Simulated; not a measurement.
C₅⁺. Charge 1, multiplicity 2. Geometry PBE-D4/def2-SVP.

| atom | x (Å) | y (Å) | z (Å) |
| --- | --- | --- | --- |
| C1 | -0.401 | -0.012 | 1.038 |
| C2 | 0.222 | -1.007 | -0.418 |
| C3 | 0.897 | 1.573 | -0.692 |
| C4 | 0.268 | 0.456 | -0.197 |
| C5 | -0.987 | -1.010 | 0.269 |

At PBE-D4/def2-TZVP, BLYP-D4/def2-TZVP, r2SCAN-D4/def2-TZVP, PBE0-D4/def2-TZVP the charge 1 doublet is spin-contaminated (final ⟨S²⟩ up to 1.41, 0.75 for a pure state). Another isomer (doublet) lies 2.71 eV lower at PBE0-D4/def2-TZVP; other spin states weren't run for this one.

Question: Estimate the α-spin orbital energies around the gap (eV) with PBE-D4/def2-TZVP, BLYP-D4/def2-TZVP, r2SCAN-D4/def2-TZVP, PBE0-D4/def2-TZVP.

Answer: 
```csv
orbital,PBE-D4/def2-TZVP,BLYP-D4/def2-TZVP,r2SCAN-D4/def2-TZVP,PBE0-D4/def2-TZVP
HOMO−9,-32.60,-32.30,-33.69,-35.37
HOMO−8,-26.62,-26.42,-27.46,-29.05
HOMO−7,-23.28,-23.07,-24.00,-25.42
HOMO−6,-22.22,-22.02,-22.85,-24.20
HOMO−5,-18.77,-18.50,-19.06,-20.17
HOMO−4,-18.50,-18.34,-18.87,-20.01
HOMO−3,-16.37,-16.19,-16.84,-17.97
HOMO−2,-14.91,-14.75,-15.29,-16.24
HOMO−1,-14.62,-14.49,-15.07,-16.14
HOMO,-13.98,-13.84,-14.27,-15.32
LUMO,-13.16,-13.02,-12.85,-12.10
LUMO+1,-12.05,-11.87,-11.75,-10.85
LUMO+2,-10.05,-9.93,-9.63,-8.75
LUMO+3,-9.84,-9.67,-9.41,-8.52
LUMO+4,-7.58,-7.49,-6.91,-6.10
LUMO+5,-3.23,-3.18,-2.47,-2.25
β HOMO,-14.45,-14.29,-14.78,-15.58
β LUMO,-12.80,-12.72,-12.31,-11.62
```

Wall time of the runs with 5 atoms in the input: BLYP-D4/def2-TZVP single point, 2 s; PBE-D4/def2-TZVP single point, 2.2 s; PBE0-D4/def2-TZVP single point, 4.5 s; r2SCAN-D4/def2-TZVP single point, 8 s. They ran on 4 threads of Arm Neoverse V2. The times give a sense of scale, and aren't a controlled comparison. The hosts were shared, so the times are rough. The program was a development build.
